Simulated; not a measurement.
Program: an electronic-structure code. Geometries: PBE0-D4/def2-TZVP. ΔE: electronic, gas phase. CBS: MP2 limit from def2 TZ/QZ plus the TZ coupled-cluster correction, frozen cores. This one scheme is used for every species. Double bonds are as drawn, so ΔE can hold a change between cis and trans. DFT in def2-TZVPP. HSE06 is defined as in plane-wave codes. One conformer a species, not always the lowest.

Reaction (substitution at a C–F bond): `O/C=C(/F)Cl` + NH₃ → `N/C(Cl)=C\O` + H–F

| level | ΔE (kcal/mol) |
| --- | --- |
| revPBE-D4 | -11.6 |
| r2SCANh-D4 | -10.4 |
| HSE06 | -11.0 |
| CCSD/def2-TZVPP | -12.0 |

Question: What does CCSD(T)/CBS give? (Best estimate.)

Answer: The calculation gave: -12.9 kcal/mol. The listed levels differ from it by 1.3, 2.5, 1.9, 0.9 kcal/mol.

Largest T1 diagnostic among the species: 0.012.

From BLYP to BHLYP (50 % exact exchange), in def2-TZVPP and without D4, ΔE moves by −2.2 kcal/mol. Leaving LDA and LC-ωPBE aside and taking each functional with its dispersion term where it has one, the values, not all of them listed here, spread over 4.5 kcal/mol, from PBE-QIDH to B97M-V. LDA lies −1.9 kcal/mol from PBE without D4.

CCSD(T)/CBS has its own doubt, a few kJ/mol and more with outer-core shells, so smaller differences from it don't rank the levels.

Wall times of runs on species here (2 to 9 atoms): revPBE-D4/def2-TZVPP single point (4 runs), 0.15 to 3 s each; PBE0-D4/def2-TZVP vibrational analysis (4 runs), 1.2 s to 3.1 min each. They ran on 2 threads of AMD EPYC 7R13 or Arm Neoverse V1 (where recorded). Some hosts were shared with other jobs. The program was a development build.
